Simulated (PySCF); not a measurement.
# 2-methyl-1-penten-3-yne: a tour of settings, part 2 of 2

PySCF 2.14.0. Atoms count from 0.

## Step 4: Spin-spin couplings: wB97X/def2-SVP

The job: settings as JSON, then the geometry in Å.

```
{"job": {"kind": "j", "xc": "wB97X", "basis": "def2-SVP"}, "charge": 0, "multiplicity": 1}
C     -1.734127    -1.356427    -0.071862
C     -1.112616    -0.226326     0.254505
C     -1.832685     1.035519     0.630483
C      0.302790    -0.144027     0.263412
C      1.501243    -0.044347     0.275879
C      2.942512     0.062078     0.285381
H     -2.808882    -1.423336    -0.082141
H     -1.188023    -2.245802    -0.336554
H     -2.909239     0.893006     0.577225
H     -1.561889     1.333848     1.643170
H     -1.546164     1.845230    -0.040277
H      3.387918    -0.892844     0.564244
H      3.301046     0.340644    -0.705881
H      3.257439     0.822312     1.000276
```

With the program's defaults for keys left out, this is: wB97X/def2-SVP indirect spin-spin coupling, non-relativistic, gas phase.

Output:

```text
coarse grid: 11480 points
cycle   1  E = -233.0698396119  dE =  9.545e-01  |g| = 2.751e-01  |ddm| = 3.927e+00
cycle   2  E = -233.0910057808  dE = -2.117e-02  |g| = 1.350e-01  |ddm| = 5.712e-01
cycle   3  E = -233.0951158588  dE = -4.110e-03  |g| = 4.621e-02  |ddm| = 1.846e-01
cycle   4  E = -233.0956333496  dE = -5.175e-04  |g| = 2.072e-02  |ddm| = 7.610e-02
cycle   5  E = -233.0957371637  dE = -1.038e-04  |g| = 4.822e-03  |ddm| = 2.545e-02
cycle   6  E = -233.0957435108  dE = -6.347e-06  |g| = 1.614e-03  |ddm| = 7.046e-03
final grid: 110224 points
cycle   7  E = -233.1372898520  dE = -5.606e-05  |g| = 3.234e-03  |ddm| = 3.398e-02
cycle   8  E = -233.1372909048  dE = -1.053e-06  |g| = 2.616e-03  |ddm| = 5.752e-03
cycle   9  E = -233.1372925068  dE = -1.602e-06  |g| = 7.344e-04  |ddm| = 2.810e-03
cycle  10  E = -233.1372926243  dE = -1.175e-07  |g| = 2.517e-04  |ddm| = 8.894e-04
cycle  11  E = -233.1372926403  dE = -1.603e-08  |g| = 4.574e-05  |ddm| = 3.118e-04
cycle  12  E = -233.1372926411  dE = -8.245e-10  |g| = 1.914e-05  |ddm| = 7.206e-05
converged SCF energy = -233.1372926411

Indirect spin-spin couplings (Hz)
  i      j    bonds     total        FC       PSO       DSO        SD
  0 C    1 C    1    186.944   195.637    -8.879     0.185         -
  0 C    2 C    2      0.436     0.742    -0.251    -0.055         -
  0 C    3 C    2     -9.491    -9.731     0.262    -0.022         -
  0 C    4 C    3     13.811    14.479    -0.590    -0.078         -
  0 C    5 C    4     -3.079    -3.035     0.005    -0.048         -
  0 C    6 H    1    201.050   200.384     0.012     0.654         -
  0 C    7 H    1    203.254   202.620    -0.017     0.650         -
  0 C    8 H    3      6.081     6.362    -0.278    -0.003         -
  0 C    9 H    3     10.258    10.473     0.197    -0.412         -
  0 C   10 H    3     10.156    10.371     0.205    -0.420         -
  0 C   11 H    5      3.893     3.999     0.016    -0.122         -
  0 C   12 H    5      5.323     5.421     0.067    -0.165         -
  0 C   13 H    5      3.688     3.774     0.128    -0.214         -
  1 C    2 C    1     96.920    97.419    -0.716     0.217         -
  1 C    3 C    1    189.551   191.261    -1.983     0.272         -
  1 C    4 C    2     11.610    12.010    -0.287    -0.112         -
  1 C    5 C    3      4.113     4.153     0.020    -0.060         -
  1 C    6 H    2     -4.954    -3.082    -1.445    -0.426         -
  1 C    7 H    2     -4.892    -3.069    -1.384    -0.439         -
  1 C    8 H    2     -5.239    -4.985    -0.138    -0.116         -
  1 C    9 H    2    -11.606   -11.628     0.101    -0.079         -
  1 C   10 H    2    -11.365   -11.378     0.093    -0.080         -
  1 C   11 H    4     -3.439    -3.325     0.083    -0.197         -
  1 C   12 H    4     -5.519    -5.407     0.080    -0.192         -
  1 C   13 H    4     -3.181    -3.075     0.086    -0.192         -
  2 C    3 C    2      1.204     1.208    -0.017     0.013         -
  2 C    4 C    3      5.786     5.871    -0.029    -0.057         -
  2 C    5 C    4     -1.303    -1.285     0.022    -0.040         -
  2 C    6 H    3      7.667     7.759    -0.046    -0.046         -
  2 C    7 H    3     10.633    10.859     0.293    -0.519         -
  2 C    8 H    1    156.348   154.866     0.820     0.662         -
  2 C    9 H    1    154.180   152.676     0.845     0.659         -
  2 C   10 H    1    154.726   153.225     0.841     0.660         -
  2 C   11 H    5      2.157     2.221     0.129    -0.192         -
  2 C   12 H    5      0.942     0.994     0.093    -0.144         -
  2 C   13 H    5      2.360     2.397     0.052    -0.088         -
  3 C    4 C    1    411.815   405.906     5.755     0.154         -
  3 C    5 C    2     18.454    18.813    -0.225    -0.135         -
  3 C    6 H    3     14.633    14.771     0.332    -0.471         -
  3 C    7 H    3     10.633    10.495     0.038     0.100         -
  3 C    8 H    3      9.016     9.129     0.303    -0.417         -
  3 C    9 H    3      4.698     4.644    -0.012     0.066         -
  3 C   10 H    3      4.787     4.724    -0.016     0.079         -
  3 C   11 H    3      8.708     8.601     0.496    -0.389         -
  3 C   12 H    3      9.817     9.710     0.497    -0.390         -
  3 C   13 H    3      8.732     8.615     0.512    -0.394         -
  4 C    5 C    1    146.585   147.780    -1.378     0.183         -
  4 C    6 H    4     -0.924    -0.710     0.173    -0.388         -
  4 C    7 H    4     -2.433    -2.174    -0.153    -0.107         -
  4 C    8 H    4      1.250     1.317     0.303    -0.371         -
  4 C    9 H    4     -2.061    -2.026     0.080    -0.116         -
  4 C   10 H    4     -1.949    -1.910     0.067    -0.107         -
  4 C   11 H    2    -16.242   -16.025    -0.035    -0.182         -
  4 C   12 H    2    -17.399   -17.201    -0.020    -0.178         -
  4 C   13 H    2    -16.081   -15.857    -0.044    -0.180         -
  5 C    6 H    5      0.367     0.458     0.143    -0.235         -
  5 C    7 H    5      0.494     0.550     0.037    -0.092         -
  5 C    8 H    5     -0.235    -0.155     0.151    -0.231         -
  5 C    9 H    5      0.390     0.438     0.052    -0.101         -
  5 C   10 H    5      0.368     0.415     0.049    -0.096         -
  5 C   11 H    1    159.191   157.681     0.924     0.586         -
  5 C   12 H    1    158.108   156.587     0.933     0.587         -
  5 C   13 H    1    157.955   156.439     0.929     0.587         -
  6 H    7 H    2     -2.272    -1.465     2.668    -3.476         -
  6 H    8 H    4      0.409    -0.014    -1.034     1.458         -
  6 H    9 H    4     -2.738    -2.337     0.828    -1.229         -
  6 H   10 H    4     -2.636    -2.221     0.857    -1.272         -
  6 H   11 H    6     -0.525    -0.240     0.474    -0.759         -
  6 H   12 H    6     -1.709    -1.411     0.509    -0.806         -
  6 H   13 H    6     -0.494    -0.181     0.559    -0.872         -
  7 H    8 H    4     -0.382     0.259     1.100    -1.741         -
  7 H    9 H    4     -2.730    -2.146     1.171    -1.756         -
  7 H   10 H    4     -2.587    -2.002     1.178    -1.763         -
  7 H   11 H    6     -0.560    -0.494    -0.064    -0.002         -
  7 H   12 H    6     -1.578    -1.411     0.184    -0.350         -
  7 H   13 H    6     -0.701    -0.433     0.437    -0.705         -
  8 H    9 H    2     -9.305    -8.743     2.121    -2.683         -
  8 H   10 H    2     -9.237    -8.673     2.119    -2.683         -
  8 H   12 H    6     -0.306    -0.037     0.529    -0.798         -
  8 H   13 H    6      0.158     0.410     0.494    -0.747         -
  9 H   10 H    2    -13.111   -12.667     2.095    -2.539         -
  9 H   11 H    6     -0.643    -0.431     0.350    -0.562         -
  9 H   12 H    6     -1.314    -1.095     0.379    -0.597         -
  9 H   13 H    6     -0.408    -0.363    -0.060     0.014         -
 10 H   11 H    6     -0.664    -0.401     0.482    -0.745         -
 10 H   12 H    6     -1.149    -1.042     0.085    -0.192         -
 10 H   13 H    6     -0.442    -0.346     0.073    -0.169         -
 11 H   12 H    2    -12.358   -11.799     2.321    -2.879         -
 11 H   13 H    2    -11.732   -11.163     2.327    -2.896         -
 12 H   13 H    2    -12.213   -11.653     2.323    -2.883         -
```

It took 24 s on 1 thread of Arm Neoverse N1, shared host; peak memory 0.66 GiB.

The basis is not made for couplings: without tight functions at the nuclei these values are rough.

A choice of the couplings up to four bonds, sorted by the number of bonds, with means over like pairs; isotopes 13C, 1H:

| pair | bonds | J (Hz) | Fermi contact (Hz) | dihedral (°) |
| --- | --- | --- | --- | --- |
| C3–C4 | 1 | 411.8 | 405.9 | – |
| C0–H7 | 1 | 203.3 | 202.6 | – |
| C0–H6 | 1 | 201.1 | 200.4 | – |
| C1–C3 | 1 | 189.6 | 191.3 | – |
| C0–C1 | 1 | 186.9 | 195.6 | – |
| C5–H11 | 1 | 158.4 | 156.9 | – |
| C2–H8 | 1 | 155.1 | 153.6 | – |
| C4–C5 | 1 | 146.6 | 147.8 | – |
| C1–C2 | 1 | 96.9 | 97.4 | – |
| C3–C5 | 2 | 18.5 | 18.8 | – |
| C4–H11 | 2 | -16.6 | -16.4 | – |
| H11–H12 | 2 | -12.1 | -11.5 | – |
| C1–C4 | 2 | 11.6 | 12.0 | – |
| H8–H9 | 2 | -10.6 | -10.0 | – |
| C0–C3 | 2 | -9.5 | -9.7 | – |
| C1–H8 | 2 | -9.4 | -9.3 | – |
| C1–H6 | 2 | -5.0 | -3.1 | – |
| C1–H7 | 2 | -4.9 | -3.1 | – |
| C3–H6 | 3 | 14.6 | 14.8 | -180 |
| C0–C4 | 3 | 13.8 | 14.5 | – |
| C2–H7 | 3 | 10.6 | 10.9 | -180 |
| C3–H7 | 3 | 10.6 | 10.5 | 0 |
| C3–H11 | 3 | 9.1 | 9.0 | – |
| C0–H8 | 3 | 8.8 | 9.1 | – |
| C2–H6 | 3 | 7.7 | 7.8 | 0 |
| C3–H8 | 3 | 6.2 | 6.2 | – |
| C2–C4 | 3 | 5.8 | 5.9 | – |
| C1–H11 | 4 | -4.0 | -3.9 | – |
| C0–C5 | 4 | -3.1 | -3.0 | – |
| C4–H7 | 4 | -2.4 | -2.2 | – |
| H7–H8 | 4 | -1.9 | -1.3 | – |
| H6–H8 | 4 | -1.7 | -1.5 | – |
| C2–C5 | 4 | -1.3 | -1.3 | – |

The spin-dipole term was not solved, so all couplings lack that part.

Joined with the shifts from before (PBE/pcSseg-1, unscaled), the couplings predict the line list below for 400 MHz.

1H NMR δ 5.61 (quint, J = 1.8 Hz, 1H), 5.57 (quint, J = 2.0 Hz, 1H), 2.32 (s, 3H), 2.04 (t, J = 1.8 Hz, 3H).

## Step 5: Nuclear shieldings: B3LYP/pcSseg-1

Same as in step 4 but for these lines:

```diff
@@ -1,2 +1,2 @@
-{"job": {"kind": "j", "xc": "wB97X", "basis": "def2-SVP"}, "charge": 0, "multiplicity": 1}
+{"job": {"kind": "nmr", "xc": "B3LYP", "basis": "pcSseg-1", "pop": false, "scf": {"aux": "def2-universal-jkfit"}}, "charge": 0, "multiplicity": 1}
 C     -1.734127    -1.356427    -0.071862
```

With the program's defaults for keys left out, this is: GIAO B3LYP/pcSseg-1 NMR shielding, non-relativistic, gas phase.

Output:

```text
final grid: 110224 points
cycle   1  E = -233.3046154204  dE =  6.756e-01  |g| = 4.470e-01  |ddm| = 3.747e+00
cycle   2  E = -233.3055589874  dE = -9.436e-04  |g| = 4.431e-01  |ddm| = 9.556e-01
cycle   3  E = -233.3571781291  dE = -5.162e-02  |g| = 9.203e-02  |ddm| = 4.934e-01
cycle   4  E = -233.3587957247  dE = -1.618e-03  |g| = 4.916e-02  |ddm| = 1.077e-01
cycle   5  E = -233.3593797862  dE = -5.841e-04  |g| = 8.743e-03  |ddm| = 4.001e-02
cycle   6  E = -233.3593939943  dE = -1.421e-05  |g| = 4.373e-03  |ddm| = 1.122e-02
cycle   7  E = -233.3593989804  dE = -4.986e-06  |g| = 9.090e-04  |ddm| = 4.803e-03
cycle   8  E = -233.3593991838  dE = -2.033e-07  |g| = 9.331e-05  |ddm| = 9.053e-04
cycle   9  E = -233.3593991861  dE = -2.311e-09  |g| = 2.581e-05  |ddm| = 1.653e-04
cycle  10  E = -233.3593991862  dE = -1.315e-10  |g| = 1.158e-05  |ddm| = 4.343e-05
converged SCF energy = -233.3593991862

GIAO shielding tensors (ppm)
atom      isotropic    diamagn.    paramagn.     s11        s22        s33       span
  0 C       55.051     252.068    -197.017    -59.770     81.285    143.637    203.407
  1 C       45.315     265.107    -219.792    -71.941     53.082    154.805    226.745
  2 C      154.187     245.986     -91.799    137.668    142.304    182.590     44.922
  3 C       95.333     254.046    -158.713     -0.122      6.099    280.022    280.144
  4 C       87.564     268.583    -181.019     21.289     23.470    217.934    196.645
  5 C      176.457     253.600     -77.143    169.245    170.200    189.926     20.681
  6 H       26.479      30.686      -4.207     23.312     25.717     30.406      7.094
  7 H       26.410      32.617      -6.206     22.957     25.213     31.061      8.103
  8 H       30.052      29.426       0.626     26.354     28.786     35.015      8.660
  9 H       29.798      29.180       0.618     26.413     28.543     34.438      8.025
 10 H       29.822      30.022      -0.201     26.381     28.682     34.402      8.021
 11 H       29.665      28.689       0.976     24.733     28.055     36.208     11.476
 12 H       29.631      29.862      -0.231     24.762     28.010     36.122     11.360
 13 H       29.665      28.946       0.719     24.714     28.206     36.075     11.361
```

Run time: 16 s. Hardware: 1 thread of Arm Neoverse N1, shared host; peak memory 0.72 GiB.

This run: δ C1 136.6, C0 126.9, C4 94.4, C3 86.6, H7 5.42, H6 5.35 ppm.

## Step 6: NMR shieldings: KT2/pcSseg-1

Same as in step 5 but for these lines:

```diff
@@ -1,2 +1,2 @@
-{"job": {"kind": "nmr", "xc": "B3LYP", "basis": "pcSseg-1", "pop": false, "scf": {"aux": "def2-universal-jkfit"}}, "charge": 0, "multiplicity": 1}
+{"job": {"kind": "nmr", "xc": "KT2", "basis": "pcSseg-1", "pop": true, "scf": {"max_cycle": 54}}, "charge": 0, "multiplicity": 3}
 C     -1.734127    -1.356427    -0.071862
```

Level: KT2/pcSseg-1.

Output:

```text
NotImplementedError: this response code serves closed shells only; the SCF ended at -237.38391099 Eh with <S^2> = 2.0088
```

It took 27 s on 1 thread of Arm Neoverse N1, shared host; peak memory 0.5 GiB.

**What went wrong.** The input makes an open shell, and this response code serves closed shells alone. The remedy is to restore the closed-shell charge and spin, or use an unrestricted response code.

## Step 7: Comparing the runs: NMR shifts

Shifts (ppm) of some atoms, chosen among heavy atoms and hydrogens apart, means over like atoms, with basis size and wall time:

```csv
run,C1,C0,C4,C3,C5,H7,H11,functions,time
PBE/pcSseg-1 in water,135.8,126.4,97.9,88.0,5.8,5.57,2.32,142,20 s
PBE/Sadlej pVTZ,132.8,120.9,94.5,82.6,-1.5,6.14,2.87,216,66 s
B3LYP/pcSseg-1,136.6,126.9,94.4,86.6,5.5,5.42,2.17,142,16 s
```

## Step 8: What came out

What follows sums up all 2 parts.

```
                                                                    quantity                                            value
                                13C shifts against TMS (PBE/pcSseg-1, water)          135.8, 126.4, 97.9, 88.0, 28.5, 5.8 ppm
1H shifts against TMS (PBE/pcSseg-1, water, means over atoms taken as alike)                       5.61, 5.57, 2.32, 2.04 ppm
                              largest coupling of the table (wB97X/def2-SVP)                          1J(C,C) C3–C4, 411.8 Hz
                                                    range of the shift of C5                                  -1.5 to 5.8 ppm
                                               property runs in this session  5, of which 1 failed and 0 gave unsound results
```

What this shows: Single values in the summary come from the first run of each kind that ended normally (PBE/pcSseg-1; wB97X/def2-SVP), which need not be the best level. C1 (fully substituted alkene carbon) lies farthest downfield among carbon, at 135.8 ppm; the olefinic region. At PBE/pcSseg-1: Shielding is most anisotropic at C3 (span 271 ppm, paramagnetic term -157 ppm). Of the pairs tabulated at wB97X/def2-SVP, C3–C4 couples most strongly (411.8 Hz; Fermi contact 405.9 Hz). Across the 3 runs the shift of C5 moves most, between -1.5 (PBE/Sadlej pVTZ) and 5.8 ppm (PBE/pcSseg-1 in water). Couplings from bases without tight functions are rough.
